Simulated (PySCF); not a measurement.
# Removing an electron from N-ethylacetamide

Compound: N-ethylacetamide, C₄H₉NO.
Z-matrix (Å and degrees, PBE0-D3(BJ)/def2-SVP geometry), rows numbered from 1:
```
C 
C   1  1.5207
N   2  1.4433  1  113.44
C   3  1.3629  2  121.99  1    99.00
C   4  1.5126  3  115.11  2  -175.24
O   4  1.2154  3  122.66  2     3.77
H   1  1.1003  2  110.41  3   -58.92
H   1  1.1019  2  111.65  3    61.40
H   1  1.1008  2  110.74  3  -178.52
H   2  1.0995  1  110.02  3   118.44
H   2  1.1028  1  110.61  3  -122.89
H   3  1.0109  2  118.86  1   -73.27
H   5  1.1012  4  108.92  3    98.94
H   5  1.0973  4  108.56  3  -144.34
H   5  1.0995  4  113.50  3   -22.14
```

Level: PBE0/def2-SVPD (PySCF). Frontier orbitals with their largest atomic shares (Löwdin; up to four atoms above 4 %):

```json
{"orbital": "HOMO−3", "ε (eV)": "-10.05", "main atoms": "O6 30 %, C4 16 %, C5 15 %, C2 9 %"}
{"orbital": "HOMO−2", "ε (eV)": "-9.84", "main atoms": "C2 26 %, C1 24 %, H10 13 %, H8 11 %"}
{"orbital": "HOMO−1", "ε (eV)": "-7.45", "main atoms": "O6 38 %, N3 34 %, C4 9 %, C2 5 %"}
{"orbital": "HOMO", "ε (eV)": "-7.29", "main atoms": "?"}
{"orbital": "LUMO", "ε (eV)": "0.43", "main atoms": "H12 16 %, C5 14 %, C4 12 %, C1 11 %"}
{"orbital": "LUMO+1", "ε (eV)": "0.69", "main atoms": "C4 28 %, O6 21 %, N3 13 %, C5 11 %"}
{"orbital": "LUMO+2", "ε (eV)": "1.26", "main atoms": "C5 16 %, C1 14 %, H13 10 %, C2 8 %"}
```

Task: What vertical ionisation energy does ΔSCF give, and how far is −ε(HOMO) from it?

Result: ΔSCF: 9.37 eV (904 kJ/mol; threshold wavelength 132 nm); ⟨S²⟩ of the doublet left behind is 0.778, against 0.75 for a pure doublet. −ε(HOMO) is 7.29 eV, 2.08 eV below it. For the exact functional −ε(HOMO) would equal the first vertical ionisation energy; PBE0 (global hybrid, 25 % exact exchange) falls short of its own ΔSCF value by 22 %.

Task: On which atoms does the HOMO lie?

Result: O6 (amide oxygen) 59 %, N3 (amide nitrogen) 15 %, C4 (amide carbonyl carbon) 9 %, C5 (methyl carbon next to a carbonyl) 7 %, so more than half of it is on one atom. The HOMO−1 lies 0.16 eV lower.

Task: Shift the occupied levels rigidly so that −ε(HOMO) equals the ΔSCF value. What binding energies result?

Result: The shift is +2.08 eV: HOMO 9.37, HOMO−1 9.53, HOMO−2 11.92, HOMO−3 12.13 eV. A rigid shift is only a rough guide to the deeper ionisations.

Task: How many of the 10 lowest singlet excitations (vertical TDDFT, same level) lie below the ionisation energy?

Result: All 10; they run from 5.78 to 8.13 eV.

Task: With α = 62.7 au, estimate the like-pair dispersion coefficient by London's formula C6 = (3/4)α²I.

Result: I = 0.3443 Eh, so C6 ≈ 1020 au, a rough estimate.

The structure is a single PBE0-D3(BJ)/def2-SVP conformer in the gas phase; no vibrational or solvent corrections.

Cost: the TDDFT PBE0/def2-SVPD run behind this (15 atoms in its input) took 2.8 min of wall time on one thread (processor not recorded).
